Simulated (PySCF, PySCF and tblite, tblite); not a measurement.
# C₄H₈O: conformers and averaged spectra, part 3 of 4

PySCF and tblite. Atoms count from 0. The steps go on from the part before.

### Step 17. Shieldings, conformer 2: PBE0/pcSseg-1 in chloroform

What the job is given:

```
{"job": {"xc": "PBE0", "basis": "pcSseg-1", "solvent": "chloroform", "kind": "nmr", "pop": false}, "charge": 0, "multiplicity": 1}
C      1.647540    -0.108262    -0.196288
C      0.518365     0.285502     0.754265
C     -0.730003     0.669772    -0.016804
C     -1.680866    -0.448439    -0.367827
O     -0.936672     1.812481    -0.347852
H      1.883709     0.720253    -0.880506
H      2.561264    -0.358532     0.362591
H      1.381531    -0.985556    -0.807216
H      0.817329     1.160808     1.349882
H      0.297995    -0.546061     1.443418
H     -2.425242    -0.096410    -1.092914
H     -1.142410    -1.322526    -0.765947
H     -2.196928    -0.782542     0.547469
```

The program printed:

```text
coarse grid: 10392 points
cycle   1  E = -232.0144743235  dE =  4.399e-01  |g| = 7.656e-01  |ddm| = 2.970e+00
cycle   2  E = -231.7537535997  dE =  2.607e-01  |g| = 1.410e+00  |ddm| = 1.827e+00
cycle   3  E = -232.1256492893  dE = -3.719e-01  |g| = 1.482e-01  |ddm| = 1.353e+00
cycle   4  E = -232.1306770320  dE = -5.028e-03  |g| = 4.130e-02  |ddm| = 1.317e-01
cycle   5  E = -232.1310634124  dE = -3.864e-04  |g| = 7.385e-03  |ddm| = 3.307e-02
cycle   6  E = -232.1310746469  dE = -1.123e-05  |g| = 2.633e-03  |ddm| = 6.567e-03
cycle   7  E = -232.1310760869  dE = -1.440e-06  |g| = 5.620e-04  |ddm| = 2.621e-03
final grid: 99016 points
cycle   8  E = -232.1713974194  dE = -1.111e-05  |g| = 1.167e-02  |ddm| = 1.898e-02
cycle   9  E = -232.1713381016  dE =  5.932e-05  |g| = 2.127e-02  |ddm| = 2.178e-02
cycle  10  E = -232.1714244728  dE = -8.637e-05  |g| = 1.842e-03  |ddm| = 1.493e-02
cycle  11  E = -232.1714251867  dE = -7.139e-07  |g| = 1.132e-04  |ddm| = 1.263e-03
cycle  12  E = -232.1714251890  dE = -2.283e-09  |g| = 5.826e-05  |ddm| = 1.462e-04
cycle  13  E = -232.1714251898  dE = -8.038e-10  |g| = 1.042e-05  |ddm| = 5.409e-05
converged SCF energy = -232.1714251898

GIAO shielding tensors (ppm)
atom      isotropic    diamagn.    paramagn.     s11        s22        s33       span
  0 C      171.100     247.183     -76.082    162.871    165.597    184.832     21.961
  1 C      144.709     251.432    -106.723    127.659    131.738    174.729     47.070
  2 C      -34.610     249.480    -284.090   -114.173    -90.841    101.184    215.356
  3 C      154.162     252.348     -98.186    130.902    142.005    189.580     58.679
  4 O     -314.307     401.558    -715.865   -865.890   -396.294    319.262   1185.151
  5 H       30.203      29.587       0.616     26.064     28.442     36.104     10.040
  6 H       29.941      28.386       1.555     26.216     26.980     36.627     10.412
  7 H       30.030      30.103      -0.072     25.855     29.098     35.138      9.283
  8 H       29.405      30.876      -1.471     26.450     27.812     33.953      7.503
  9 H       28.810      31.625      -2.815     26.127     28.182     32.122      5.995
 10 H       29.576      29.022       0.555     26.419     27.656     34.655      8.236
 11 H       28.540      30.503      -1.963     25.240     29.466     30.913      5.674
 12 H       29.012      28.802       0.210     25.987     27.976     33.072      7.085
```

Run time: 9.3 s. Hardware: 1 thread of Arm Neoverse V1, shared host; peak memory 0.66 GiB.

This run: HOMO -7.21 eV, LUMO -0.35 eV; dipole 3.60 D.

### Step 18. Single-point energy, conformer 2: PBE0/def2-TZVP in chloroform

Changed since step 17:

```diff
@@ -1,2 +1,2 @@
-{"job": {"xc": "PBE0", "basis": "pcSseg-1", "solvent": "chloroform", "kind": "nmr", "pop": false}, "charge": 0, "multiplicity": 1}
+{"job": {"xc": "PBE0", "basis": "def2-TZVP", "solvent": "chloroform", "kind": "sp"}, "charge": 0, "multiplicity": 1}
 C      1.647540    -0.108262    -0.196288
```

The program printed:

```text
coarse grid: 10392 points
cycle   1  E = -232.1744567813  dE =  4.309e-01  |g| = 7.825e-01  |ddm| = 2.493e+00
cycle   2  E = -231.8919876832  dE =  2.825e-01  |g| = 1.463e+00  |ddm| = 3.694e+00
cycle   3  E = -232.2891378100  dE = -3.972e-01  |g| = 1.582e-01  |ddm| = 3.068e+00
cycle   4  E = -232.2946830959  dE = -5.545e-03  |g| = 4.630e-02  |ddm| = 1.333e-01
cycle   5  E = -232.2951660569  dE = -4.830e-04  |g| = 7.390e-03  |ddm| = 3.418e-02
cycle   6  E = -232.2951768956  dE = -1.084e-05  |g| = 2.800e-03  |ddm| = 5.781e-03
cycle   7  E = -232.2951785797  dE = -1.684e-06  |g| = 5.851e-04  |ddm| = 4.472e-03
final grid: 99016 points
cycle   8  E = -232.2853368598  dE = -3.999e-05  |g| = 1.117e-02  |ddm| = 5.141e-02
cycle   9  E = -232.2852841727  dE =  5.269e-05  |g| = 2.014e-02  |ddm| = 2.029e-02
cycle  10  E = -232.2853608162  dE = -7.664e-05  |g| = 1.976e-03  |ddm| = 1.590e-02
cycle  11  E = -232.2853615830  dE = -7.668e-07  |g| = 1.974e-04  |ddm| = 2.031e-03
cycle  12  E = -232.2853615917  dE = -8.752e-09  |g| = 6.454e-05  |ddm| = 1.774e-04
cycle  13  E = -232.2853615927  dE = -9.397e-10  |g| = 1.641e-05  |ddm| = 7.815e-05
converged SCF energy = -232.2853615927
```

It took 9.6 s on 1 thread of Arm Neoverse V1, shared host; peak memory 0.81 GiB.

This run: HOMO -7.21 eV, LUMO -0.38 eV; dipole 3.66 D.

### Step 19. Averages: properties at PBE0/pcSseg-1 in chloroform

What the job is given:

```
{"job": {"study": "conf", "smiles": "CCC(C)=O", "search": {"seed": 3821, "n_embed": 90, "ff_keep": 14, "window": 4.0, "nmax": 5, "temps": [250, 273.15, 298.15, 323.15, 373.15], "t_ref": 298.15, "order": 0.001, "geom": true}, "level": {"nmr": {"xc": "PBE0", "basis": "pcSseg-1", "solvent": "chloroform"}, "sp": {"xc": "PBE0", "basis": "def2-TZVP", "solvent": "chloroform"}}, "kind": "conf"}, "charge": 0, "multiplicity": 1}
C     -1.907695     0.139375    -0.088750
C     -0.540172    -0.208713     0.462201
C      0.556869    -0.181702    -0.583127
C      1.951448    -0.507983    -0.104946
O      0.326158     0.087166    -1.737672
H     -2.197987    -0.559584    -0.886141
H     -2.673575     0.105870     0.699494
H     -1.907551     1.145887    -0.531013
H     -0.532734    -1.211661     0.926501
H     -0.243243     0.477056     1.276374
H      1.977910    -1.509744     0.352060
H      2.651295    -0.466966    -0.948666
H      2.266467     0.205875     0.672720
```

The program printed:

```text
conformer  sym    E(xTB)   E(DFT)   G(298.15 K)  weight  dipole/D
    1     Cs      0.000    0.000    0.000   0.8796    3.603
    2     C1      0.206    1.204    1.178   0.1204    3.660

mean shielding (ppm) by class
class atoms           250 K   273.15 K   298.15 K   323.15 K   373.15 K
  0 C  0            175.739    175.637    175.524    175.412    175.196
  1 C  1            146.604    146.562    146.516     146.47    146.382
  2 C  2            -31.776    -31.839    -31.907    -31.976    -32.108
  3 C  3            153.158     153.18    153.204    153.229    153.275
  4 O  4           -306.086   -306.267   -306.466   -306.665   -307.047
  5 H  5,6,7         30.309     30.304     30.298     30.291      30.28
  6 H  8,9           28.867     28.872     28.878     28.884     28.895
  7 H  10,11,12      29.047     29.047     29.047     29.047     29.047
```

Against the first level, at 298 K (shifts, ppm; largest changes first):

```
        atoms  PBE0/pcSseg-1  PBE0/pcSseg-1 in chloroform  change
           O4          682.9                        647.4   -35.4
           C2          210.2                        217.1    +6.9
           C3           30.6                         32.0    +1.3
           C1           37.7                         38.6    +1.0
           C0            9.3                          9.6    +0.4
       H8, H9           2.17                         2.37   +0.20
H10, H11, H12           2.07                         2.20   +0.13
   H5, H6, H7           0.99                         0.95   -0.04
```

Weights: from PBE0/def2-TZVP energies 1: 90 %, 2: 10 %; from PBE0/def2-TZVP in chloroform energies 1: 88 %, 2: 12 % (with a dispersion term where the level has one and the same thermal terms, so they don't follow from the SCF energies alone).

### Step 20. Shieldings, conformer 1: PBE0/pcSseg-1 in acetone

What the job is given:

```
{"job": {"xc": "PBE0", "basis": "pcSseg-1", "solvent": "acetone", "kind": "nmr", "pop": false}, "charge": 0, "multiplicity": 1}
C     -1.907695     0.139375    -0.088750
C     -0.540172    -0.208713     0.462201
C      0.556869    -0.181702    -0.583127
C      1.951448    -0.507983    -0.104946
O      0.326158     0.087166    -1.737672
H     -2.197987    -0.559584    -0.886141
H     -2.673575     0.105870     0.699494
H     -1.907551     1.145887    -0.531013
H     -0.532734    -1.211661     0.926501
H     -0.243243     0.477056     1.276374
H      1.977910    -1.509744     0.352060
H      2.651295    -0.466966    -0.948666
H      2.266467     0.205875     0.672720
```

The program printed:

```text
coarse grid: 10392 points
cycle   1  E = -232.0191295729  dE =  4.464e-01  |g| = 7.650e-01  |ddm| = 2.994e+00
cycle   2  E = -231.7731664601  dE =  2.460e-01  |g| = 1.382e+00  |ddm| = 1.856e+00
cycle   3  E = -232.1304376643  dE = -3.573e-01  |g| = 1.418e-01  |ddm| = 1.380e+00
cycle   4  E = -232.1350301351  dE = -4.592e-03  |g| = 3.739e-02  |ddm| = 1.246e-01
cycle   5  E = -232.1353475733  dE = -3.174e-04  |g| = 6.368e-03  |ddm| = 3.052e-02
cycle   6  E = -232.1353557864  dE = -8.213e-06  |g| = 2.313e-03  |ddm| = 5.713e-03
final grid: 99016 points
cycle   7  E = -232.1761172702  dE = -1.255e-05  |g| = 1.262e-02  |ddm| = 2.133e-02
cycle   8  E = -232.1760569170  dE =  6.035e-05  |g| = 2.209e-02  |ddm| = 2.539e-02
cycle   9  E = -232.1761486283  dE = -9.171e-05  |g| = 2.105e-03  |ddm| = 1.660e-02
cycle  10  E = -232.1761495782  dE = -9.499e-07  |g| = 8.932e-05  |ddm| = 1.375e-03
cycle  11  E = -232.1761495794  dE = -1.191e-09  |g| = 5.970e-05  |ddm| = 1.491e-04
cycle  12  E = -232.1761495802  dE = -8.552e-10  |g| = 1.023e-05  |ddm| = 5.462e-05
converged SCF energy = -232.1761495802

GIAO shielding tensors (ppm)
atom      isotropic    diamagn.    paramagn.     s11        s22        s33       span
  0 C      176.267     246.098     -69.830    173.046    173.457    182.299      9.253
  1 C      146.726     253.755    -107.029    122.023    138.826    179.329     57.307
  2 C      -33.627     249.968    -283.595   -112.486    -90.276    101.882    214.367
  3 C      152.853     251.420     -98.566    132.377    133.181    193.002     60.625
  4 O     -290.871     403.441    -694.312   -845.168   -382.263    354.817   1199.986
  5 H       30.326      29.544       0.782     26.493     28.018     36.466      9.973
  6 H       30.378      28.193       2.185     25.828     28.148     37.157     11.329
  7 H       30.346      29.855       0.491     26.525     28.014     36.499      9.974
  8 H       28.759      31.496      -2.737     24.499     29.032     32.746      8.247
  9 H       28.744      31.940      -3.196     24.483     29.025     32.724      8.241
 10 H       28.764      28.957      -0.193     25.600     28.462     32.228      6.628
 11 H       29.455      28.666       0.789     26.076     27.812     34.477      8.400
 12 H       28.773      29.302      -0.529     25.628     28.412     32.280      6.652
```

Run time: 9.3 s. Hardware: 1 thread of Arm Neoverse V1, shared host; peak memory 0.66 GiB.

This run: HOMO -7.32 eV, LUMO -0.26 eV; dipole 3.84 D.

### Step 21. Single-point energy, conformer 1: PBE0/def2-TZVP in acetone

Changed since step 20:

```diff
@@ -1,2 +1,2 @@
-{"job": {"xc": "PBE0", "basis": "pcSseg-1", "solvent": "acetone", "kind": "nmr", "pop": false}, "charge": 0, "multiplicity": 1}
+{"job": {"xc": "PBE0", "basis": "def2-TZVP", "solvent": "acetone", "kind": "sp"}, "charge": 0, "multiplicity": 1}
 C     -1.907695     0.139375    -0.088750
```

The program printed:

```text
coarse grid: 10392 points
cycle   1  E = -232.1776696559  dE =  4.387e-01  |g| = 7.832e-01  |ddm| = 2.498e+00
cycle   2  E = -231.9094456395  dE =  2.682e-01  |g| = 1.436e+00  |ddm| = 3.723e+00
cycle   3  E = -232.2930050352  dE = -3.836e-01  |g| = 1.516e-01  |ddm| = 3.104e+00
cycle   4  E = -232.2980732955  dE = -5.068e-03  |g| = 4.256e-02  |ddm| = 1.208e-01
cycle   5  E = -232.2984788972  dE = -4.056e-04  |g| = 6.390e-03  |ddm| = 3.265e-02
cycle   6  E = -232.2984867876  dE = -7.890e-06  |g| = 2.495e-03  |ddm| = 5.134e-03
final grid: 99016 points
cycle   7  E = -232.2895299116  dE = -4.380e-05  |g| = 1.254e-02  |ddm| = 5.448e-02
cycle   8  E = -232.2894721329  dE =  5.778e-05  |g| = 2.174e-02  |ddm| = 2.713e-02
cycle   9  E = -232.2895600969  dE = -8.796e-05  |g| = 2.312e-03  |ddm| = 1.950e-02
cycle  10  E = -232.2895611824  dE = -1.086e-06  |g| = 1.666e-04  |ddm| = 1.959e-03
cycle  11  E = -232.2895611883  dE = -5.932e-09  |g| = 6.919e-05  |ddm| = 2.312e-04
cycle  12  E = -232.2895611894  dE = -1.092e-09  |g| = 1.696e-05  |ddm| = 7.301e-05
cycle  13  E = -232.2895611895  dE = -6.776e-11  |g| = 2.475e-06  |ddm| = 1.676e-05
converged SCF energy = -232.2895611895
```

Wall time 10 s (1 thread of Arm Neoverse V1, shared host); peak memory 0.82 GiB.

In short: HOMO -7.30 eV, LUMO -0.28 eV; dipole 3.90 D.

### Step 22. Shieldings, conformer 2: PBE0/pcSseg-1 in acetone

What the job is given:

```
{"job": {"xc": "PBE0", "basis": "pcSseg-1", "solvent": "acetone", "kind": "nmr", "pop": false}, "charge": 0, "multiplicity": 1}
C      1.647540    -0.108262    -0.196288
C      0.518365     0.285502     0.754265
C     -0.730003     0.669772    -0.016804
C     -1.680866    -0.448439    -0.367827
O     -0.936672     1.812481    -0.347852
H      1.883709     0.720253    -0.880506
H      2.561264    -0.358532     0.362591
H      1.381531    -0.985556    -0.807216
H      0.817329     1.160808     1.349882
H      0.297995    -0.546061     1.443418
H     -2.425242    -0.096410    -1.092914
H     -1.142410    -1.322526    -0.765947
H     -2.196928    -0.782542     0.547469
```

The program printed:

```text
coarse grid: 10392 points
cycle   1  E = -232.0191744492  dE =  4.352e-01  |g| = 7.606e-01  |ddm| = 2.970e+00
cycle   2  E = -231.7787113240  dE =  2.405e-01  |g| = 1.372e+00  |ddm| = 1.714e+00
cycle   3  E = -232.1280006010  dE = -3.493e-01  |g| = 1.433e-01  |ddm| = 1.256e+00
cycle   4  E = -232.1327079260  dE = -4.707e-03  |g| = 3.886e-02  |ddm| = 1.258e-01
cycle   5  E = -232.1330495905  dE = -3.417e-04  |g| = 7.114e-03  |ddm| = 3.100e-02
cycle   6  E = -232.1330602286  dE = -1.064e-05  |g| = 2.450e-03  |ddm| = 6.304e-03
cycle   7  E = -232.1330614657  dE = -1.237e-06  |g| = 5.127e-04  |ddm| = 2.356e-03
final grid: 99016 points
cycle   8  E = -232.1733778766  dE = -1.175e-05  |g| = 1.151e-02  |ddm| = 1.894e-02
cycle   9  E = -232.1733231834  dE =  5.469e-05  |g| = 2.062e-02  |ddm| = 2.106e-02
cycle  10  E = -232.1734042901  dE = -8.111e-05  |g| = 1.787e-03  |ddm| = 1.423e-02
cycle  11  E = -232.1734049605  dE = -6.704e-07  |g| = 1.052e-04  |ddm| = 1.209e-03
cycle  12  E = -232.1734049624  dE = -1.904e-09  |g| = 5.771e-05  |ddm| = 1.329e-04
cycle  13  E = -232.1734049632  dE = -7.876e-10  |g| = 9.627e-06  |ddm| = 5.225e-05
converged SCF energy = -232.1734049632

GIAO shielding tensors (ppm)
atom      isotropic    diamagn.    paramagn.     s11        s22        s33       span
  0 C      171.207     247.249     -76.041    162.916    165.672    185.034     22.118
  1 C      144.506     251.341    -106.835    126.996    131.579    174.941     47.945
  2 C      -36.801     249.652    -286.453   -114.171    -97.593    101.361    215.532
  3 C      153.863     252.266     -98.402    130.422    141.313    189.855     59.433
  4 O     -300.316     402.124    -702.440   -837.251   -383.077    319.382   1156.633
  5 H       30.256      29.648       0.608     26.103     28.523     36.143     10.039
  6 H       29.911      28.361       1.550     26.182     26.935     36.616     10.434
  7 H       29.959      30.053      -0.094     25.772     29.005     35.098      9.326
  8 H       29.436      30.893      -1.457     26.463     27.875     33.969      7.506
  9 H       28.699      31.513      -2.814     25.998     28.047     32.052      6.054
 10 H       29.619      29.026       0.593     26.458     27.714     34.686      8.227
 11 H       28.427      30.377      -1.950     25.115     29.329     30.837      5.722
 12 H       28.917      28.684       0.233     25.869     27.867     33.015      7.146
```

Wall time 9.5 s (1 thread of Arm Neoverse V1, shared host); peak memory 0.66 GiB.

This run: HOMO -7.26 eV, LUMO -0.36 eV; dipole 3.85 D.

### Step 23. Single-point energy, conformer 2: PBE0/def2-TZVP in acetone

Changed since step 22:

```diff
@@ -1,2 +1,2 @@
-{"job": {"xc": "PBE0", "basis": "pcSseg-1", "solvent": "acetone", "kind": "nmr", "pop": false}, "charge": 0, "multiplicity": 1}
+{"job": {"xc": "PBE0", "basis": "def2-TZVP", "solvent": "acetone", "kind": "sp"}, "charge": 0, "multiplicity": 1}
 C      1.647540    -0.108262    -0.196288
```

The program printed:

```text
coarse grid: 10392 points
cycle   1  E = -232.1791660878  dE =  4.262e-01  |g| = 7.777e-01  |ddm| = 2.492e+00
cycle   2  E = -231.9168356989  dE =  2.623e-01  |g| = 1.426e+00  |ddm| = 3.372e+00
cycle   3  E = -232.2916306451  dE = -3.748e-01  |g| = 1.531e-01  |ddm| = 2.776e+00
cycle   4  E = -232.2968204595  dE = -5.190e-03  |g| = 4.389e-02  |ddm| = 1.254e-01
cycle   5  E = -232.2972537902  dE = -4.333e-04  |g| = 7.083e-03  |ddm| = 3.245e-02
cycle   6  E = -232.2972638937  dE = -1.010e-05  |g| = 2.627e-03  |ddm| = 5.745e-03
cycle   7  E = -232.2972653714  dE = -1.478e-06  |g| = 5.282e-04  |ddm| = 4.098e-03
final grid: 99016 points
cycle   8  E = -232.2874175621  dE = -4.056e-05  |g| = 1.102e-02  |ddm| = 5.130e-02
cycle   9  E = -232.2873689009  dE =  4.866e-05  |g| = 1.955e-02  |ddm| = 1.973e-02
cycle  10  E = -232.2874409687  dE = -7.207e-05  |g| = 1.924e-03  |ddm| = 1.521e-02
cycle  11  E = -232.2874416926  dE = -7.240e-07  |g| = 1.907e-04  |ddm| = 1.928e-03
cycle  12  E = -232.2874417008  dE = -8.144e-09  |g| = 6.340e-05  |ddm| = 1.762e-04
cycle  13  E = -232.2874417017  dE = -9.028e-10  |g| = 1.579e-05  |ddm| = 7.636e-05
converged SCF energy = -232.2874417017
```

It took 9.6 s on 1 thread of Arm Neoverse V1, shared host; peak memory 0.81 GiB.

In short: HOMO -7.26 eV, LUMO -0.39 eV; dipole 3.93 D.

### Step 24. Boltzmann average: properties at PBE0/pcSseg-1 in acetone

What the job is given:

```
{"job": {"study": "conf", "smiles": "CCC(C)=O", "search": {"seed": 3821, "n_embed": 90, "ff_keep": 14, "window": 4.0, "nmax": 5, "temps": [250, 273.15, 298.15, 323.15, 373.15], "t_ref": 298.15, "order": 0.001, "geom": true}, "level": {"nmr": {"xc": "PBE0", "basis": "pcSseg-1", "solvent": "acetone"}, "sp": {"xc": "PBE0", "basis": "def2-TZVP", "solvent": "acetone"}}, "kind": "conf"}, "charge": 0, "multiplicity": 1}
C     -1.907695     0.139375    -0.088750
C     -0.540172    -0.208713     0.462201
C      0.556869    -0.181702    -0.583127
C      1.951448    -0.507983    -0.104946
O      0.326158     0.087166    -1.737672
H     -2.197987    -0.559584    -0.886141
H     -2.673575     0.105870     0.699494
H     -1.907551     1.145887    -0.531013
H     -0.532734    -1.211661     0.926501
H     -0.243243     0.477056     1.276374
H      1.977910    -1.509744     0.352060
H      2.651295    -0.466966    -0.948666
H      2.266467     0.205875     0.672720
```

The program printed:

```text
conformer  sym    E(xTB)   E(DFT)   G(298.15 K)  weight  dipole/D
    1     Cs      0.000    0.000    0.000   0.8827    3.899
    2     C1      0.206    1.222    1.196   0.1173    3.935

mean shielding (ppm) by class
class atoms           250 K   273.15 K   298.15 K   323.15 K   373.15 K
  0 C  0            175.887    175.786    175.674    175.562    175.346
  1 C  1            146.559    146.515    146.466    146.417    146.322
  2 C  2            -33.865    -33.929    -33.999    -34.069    -34.205
  3 C  3            152.929     152.95    152.972    152.994    153.037
  4 O  4           -291.581    -291.77   -291.979   -292.188    -292.59
  5 H  5,6,7         30.327     30.321     30.314     30.307     30.294
  6 H  8,9           28.775     28.781     28.788     28.795     28.809
  7 H  10,11,12      28.997     28.996     28.996     28.996     28.996
```

Against the first level, at 298 K (shifts, ppm; largest changes first):

```
        atoms  PBE0/pcSseg-1  PBE0/pcSseg-1 in acetone  change
           O4          682.9                     634.7   -48.1
           C2          210.2                     219.4    +9.3
           C3           30.6                      32.5    +1.8
           C1           37.7                      39.0    +1.3
           C0            9.3                       9.8    +0.5
       H8, H9           2.17                      2.45   +0.29
H10, H11, H12           2.07                      2.25   +0.17
   H5, H6, H7           0.99                      0.93   -0.06
```

Weights: from PBE0/def2-TZVP energies 1: 90 %, 2: 10 %; from PBE0/def2-TZVP in acetone energies 1: 88 %, 2: 12 % (with a dispersion term where the level has one and the same thermal terms, so they don't follow from the SCF energies alone).

[end of part 3 of 4]
